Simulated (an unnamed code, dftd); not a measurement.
System: COS, charge 0, singlet. COS (SMILES O=C=S).
B3LYP-D3(BJ)/def2-TZVP minimum from the unnamed code:
```
C
O 1 1.1555
S 1 1.5622 2 180.00
```

Quantity: enthalpy of formation at 298 K (by atomisation, with harmonic B3LYP-D3(BJ) thermal terms and the atoms' measured values of the G2/97 table; no spin-orbit terms), in kJ/mol. Open shells are spin-unrestricted; no spin-orbit coupling. Cores are frozen in correlated methods. Rows without X2C or -DK are non-relativistic. CBS(X,Y): correlation extrapolated as X^-3, Hartree-Fock from the larger set (Q,5: extrapolated as (X+1)exp(-9√X)). A bracket is a step between two methods taken in the basis named. Functionals run without relativity, which enters their misses. Double hybrids freeze cores in their MP2 part. '+ core + X2C': CCSD(T) terms for core correlation (cc-pwCVTZ, 1s frozen past Ne) and scalar relativity (cc-pVTZ-DK).

Compared with CCSD(T)/CBS(cc-pV(Q+d)Z,cc-pV(5+d)Z) + [CCSDT(Q) - CCSD(T)]/cc-pV(T+d)Z + [CCSDTQ - CCSDT(Q)]/cc-pV(D+d)Z + core + X2C (unnamed code): -147.7 kJ/mol.

Costs are rough ratios of core time, to one figure, on one kind of shared machine, summed over the single points of the molecules; atoms, geometries and frequencies are left out. The first row took roughly 1 core seconds; short runs hold start-up time.

| level | program | cost relative to the first row |
|---|---|---|
| PBE-D3(BJ)/def2-TZVPD | unnamed code + dftd3 | 1 |
| PBE/def2-TZVPD | unnamed code | 1 |
| B3LYP-D4/def2-TZVPD | unnamed code + dftd4 | 1 |
| B2PLYP-D3(BJ)/def2-TZVPD | unnamed code + dftd3 | 2 |
| CCSD(T)/CBS(cc-pV(T+d)Z,cc-pV(Q+d)Z) + core + X2C | unnamed code | 40 |
| CCSDT(Q)/cc-pV(T+d)Z | unnamed code | 200 |
| CCSDTQ/cc-pV(D+d)Z | unnamed code | 2000 |

Problem. Among the rows that cost no more than B2PLYP-D3(BJ)/def2-TZVPD, which comes nearest?

Solution. B2PLYP-D3(BJ)/def2-TZVPD.
```
level                                              difference (kJ/mol)
-------------------------------------------------  -------------------
PBE-D3(BJ)/def2-TZVPD                                           -102.8
PBE/def2-TZVPD                                                   -98.5
B3LYP-D4/def2-TZVPD                                                3.9
B2PLYP-D3(BJ)/def2-TZVPD                                           0.8
CCSD(T)/CBS(cc-pV(T+d)Z,cc-pV(Q+d)Z) + core + X2C                  2.7
CCSDT(Q)/cc-pV(T+d)Z                                              56.8
CCSDTQ/cc-pV(D+d)Z                                               128.7
```
